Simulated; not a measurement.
# triplet CH5O+ at 6 levels

Wanted: a comparison of 6 runs (U-wB97M-V/STO-3G, UB3LYP/STO-3G, UBLYP/STO-3G, UPBE0/STO-3G, RPA@PBE/STO-3G, UCCSDTQ/STO-3G) of triplet CH5O+. 

Program for the calculation: unnamed code.

2 further runs of the same task are left out: 2 set aside as unsound or not needed.

**1. The system as given**

CH5O+ has 7 atoms, charge +1, and is taken as a triplet. As SMILES of the parent species, `C[OH2+]`. Geometry: relaxed at PBE0-D4/def2-TZVP. That shape belongs to the parent species and isn't relaxed for this state.

Bond lengths: C1–O2 1.498 Å, C1–H3 1.086 Å, C1–H4 1.086 Å, C1–H5 1.087 Å, O2–H6 0.974 Å, O2–H7 0.974 Å. Angles: C1–O2–H6 114.4°, C1–O2–H7 114.4°, O2–C1–H3 104.9°, O2–C1–H4 104.9°, O2–C1–H5 108.6°, H6–O2–H7 110.3°, H3–C1–H4 111.4°, H3–C1–H5 113.1°, H4–C1–H5 113.1°.

**2. The energy at U-wB97M-V/STO-3G (run 1)**

The input, in.yaml:

```yaml
crystal:
  periodic: [false, false, false]
  atoms:
    - {symbol: C, position_ang: [-0.310200, -0.443600, -0.333100]}
    - {symbol: O, position_ang: [0.309300, 0.508700, 0.643200]}
    - {symbol: H, position_ang: [-0.013400, -1.429700, 0.011600]}
    - {symbol: H, position_ang: [-1.380700, -0.292600, -0.230000]}
    - {symbol: H, position_ang: [0.059900, -0.210100, -1.328200]}
    - {symbol: H, position_ang: [0.058900, 1.440400, 0.510200]}
    - {symbol: H, position_ang: [1.276200, 0.426900, 0.726300]}
basis:
  gaussian:
    orbitals: STO-3G
magnetization:
  spin_polarized: true
  initial_magnetization: 2
total_charge: 1
hamiltonian:
  xc: {name: wB97M-V}
accuracy: high
```

Command:

```bash
$ dft run in.yaml --threads 1 --pin off --max-ram 2610MiB --events-out events.jsonl --progress --plain --runs-dir runs
```

Standard output:

```text
Warning: RAYON_NUM_THREADS=1 ignored (pool sized by the plan → 1); use --threads N
Functional definition: wB97M-V
  name "wB97M-V"
  parameter omega = 0.3/bohr
  parameter cx = 0.15
  parameter cx01 = 1.007
  parameter cx10 = 0.259
  parameter css00 = 0.443
  parameter css04 = -1.437
  parameter css10 = -4.535
  parameter css20 = -3.390
  parameter css43 = 4.278
  parameter cos00 = 1.000
  parameter cos10 = 1.358
  parameter cos20 = 2.924
  parameter cos21 = -8.812
  parameter cos60 = -1.390
  parameter cos61 = 9.142
  parameter b = 6.0
  parameter c = 0.01
  gx(w, u) = 1 - cx + cx01*u + cx10*w
  gss(w, u) = css00 + css04*u^4 + css10*w + css20*w^2 + css43*w^4*u^3
  gos(w, u) = cos00 + cos10*w + (cos20 + cos21*u)*w^2 + (cos60 + cos61*u)*w^6
  exchange = spin_sum(e_x_unif_sr(omega)*gx(b97_w, b97_u_x)) + cx*exact_x_sr(omega) + exact_x_lr(omega)
  correlation = spin_sum(e_c_pw_mod_same_spin*gss(b97_w, b97_u_same))
      + integral(e_c_pw_mod_opposite_spin*gos(b97_w_opposite, b97_u_opposite)) + vv10(b, c)
251 factors; integrals over basis functions are off by at most 2.2e-8 eV
136 factors; integrals over basis functions are off by at most 7.7e-10 eV
mean field evaluation 1: about -3104.4559 eV, gradient 1.3e1 eV
mean field evaluation 2: about -3105.4027 eV, gradient 8.5e0 eV
mean field evaluation 4: about -3105.8120 eV, gradient 9.7e-1 eV
mean field evaluation 8: about -3105.8483 eV, gradient 4.2e-2 eV
mean field evaluation 16: about -3105.8484 eV, gradient 5.8e-5 eV
mean field -3105.84835692 eV, -114.1378218971 hartree, gradient 6.1e-8 eV, S^2 2.001587; 2 other end points of the search recorded, 0 dependent functions left out
reference -3105.84835930 eV, -114.1378219847 hartree; 10, 8 occupied and 5, 7 virtual orbitals, 251 factors
Total energy: -3105.84835930 eV, -114.1378219847 hartree
```

Wall time 26 s (1 thread of Arm Neoverse V1, shared host); peak memory 0.47 GiB.

**3. The energy at UB3LYP/STO-3G (run 2)**

The input, run.yaml:

```yaml
crystal:
  periodic: [false, false, false]
  atoms:
    - symbol: C
      position_ang: [-0.310200, -0.443600, -0.333100]
    - symbol: O
      position_ang: [0.309300, 0.508700, 0.643200]
    - symbol: H
      position_ang: [-0.013400, -1.429700, 0.011600]
    - symbol: H
      position_ang: [-1.380700, -0.292600, -0.230000]
    - symbol: H
      position_ang: [0.059900, -0.210100, -1.328200]
    - symbol: H
      position_ang: [0.058900, 1.440400, 0.510200]
    - symbol: H
      position_ang: [1.276200, 0.426900, 0.726300]
basis:
  gaussian: {orbitals: STO-3G}
total_charge: 1
magnetization: {spin_polarized: true, initial_magnetization: 2}
hamiltonian: {xc: {name: B3LYP}}
accuracy: high
```

Command:

```bash
$ dft run run.yaml --threads 1 --pin off --max-ram 2610MiB --events-out events.jsonl --progress --plain --runs-dir runs
```

Standard output:

```text
Warning: RAYON_NUM_THREADS=1 ignored (pool sized by the plan → 1); use --threads N
Functional definition: B3LYP
  name "B3LYP"
  parameter a0 = 0.2
  parameter ax = 0.72
  parameter ac = 0.81
  exchange = (1 - a0 - ax)*slater_x + ax*b88_x + a0*exact_x
  correlation = (1 - ac)*vwn_rpa_c + ac*lyp_c
251 factors; integrals over basis functions are off by at most 2.2e-8 eV
mean field evaluation 1: about -3104.9031 eV, gradient 1.5e1 eV
mean field evaluation 2: about -3104.9253 eV, gradient 1.7e1 eV
mean field evaluation 4: about -3106.6777 eV, gradient 1.6e0 eV
mean field evaluation 8: about -3106.7095 eV, gradient 5.5e-2 eV
mean field evaluation 16: about -3106.7095 eV, gradient 5.5e-6 eV
mean field -3106.70953169 eV, -114.1694694862 hartree, gradient 4.9e-8 eV, S^2 2.001849; 2 other end points of the search recorded, 0 dependent functions left out
reference -3106.70955980 eV, -114.1694705193 hartree; 10, 8 occupied and 5, 7 virtual orbitals, 251 factors
Total energy: -3106.70955980 eV, -114.1694705193 hartree
```

Wall time 1.9 s (1 thread of Arm Neoverse V1, shared host); peak memory 0.12 GiB.

Runs 3 to 5 aren't shown in full; the table further down has their settings and results.

**4. A single-point energy at UCCSDTQ/STO-3G (run 6)**

The input, input.yaml:

```yaml
crystal:
  periodic: [false, false, false]
  atoms:
    - {symbol: C, position_ang: [-0.310200, -0.443600, -0.333100]}
    - {symbol: O, position_ang: [0.309300, 0.508700, 0.643200]}
    - {symbol: H, position_ang: [-0.013400, -1.429700, 0.011600]}
    - {symbol: H, position_ang: [-1.380700, -0.292600, -0.230000]}
    - {symbol: H, position_ang: [0.059900, -0.210100, -1.328200]}
    - {symbol: H, position_ang: [0.058900, 1.440400, 0.510200]}
    - {symbol: H, position_ang: [1.276200, 0.426900, 0.726300]}
basis:
  gaussian:
    orbitals: STO-3G
accuracy: high
correlation:
  method: ccsdtq
  frozen_orbitals: {C: 1, H: 0, O: 1}
scf:
  omitted_lower_state_checks: [cluster_reference, increment]
total_charge: 1
magnetization:
  spin_polarized: true
  initial_magnetization: 2
```

Command:

```bash
$ dft run input.yaml --threads 1 --pin off --max-ram 2610MiB --events-out events.jsonl --progress --plain --runs-dir runs
```

Standard output:

```text
Warning: RAYON_NUM_THREADS=1 ignored (pool sized by the plan → 1); use --threads N
[... 13 lines left out ...]
2 core orbitals not correlated: weight in the atoms' cores, before any rotation towards them, 1.000 or more for the frozen orbitals, at most 0.000 for the correlated occupied ones
[... 36 lines left out ...]
Total energy: -3092.27475596 eV, -113.6390012625 hartree
Checks for a lower state left out: cluster_reference, increment
```

Wall time 48 s (1 thread of Arm Neoverse V1, shared host); peak memory 0.32 GiB.

**5. All runs side by side**

```tsv
run	level	frozen core orbitals	energy (Eh)	⟨S²⟩	wall time
1	U-wB97M-V/STO-3G	–	-114.137822	2.002	26 s
2	UB3LYP/STO-3G	–	-114.169471	2.002	1.9 s
3	UBLYP/STO-3G	–	-114.124047	2.001	1.8 s
4	UPBE0/STO-3G	–	-114.051538	2.002	1.8 s
5	RPA@PBE/STO-3G	2	-113.736012	2.001	2.4 s
6	UCCSDTQ/STO-3G	2	-113.639001	2.009	48 s
```

**6. Summary of results**

| quantity | value |
| --- | --- |
| run 6: total energy | -113.63900 Eh |
| run 6: correlation energy (2 core orbitals frozen) | -133.2 mEh |
| run 6: ⟨S²⟩ of the reference determinant | 2.009 |
| run 6: T1 diagnostic | 0.044 |

**Reading.** Totals of different functionals can't be ranked against each other. In runs 1, 2, 3, 4, 5, 6 the basis is minimal, so the values are rough. All runs together took 83 s, the longest 48 s.
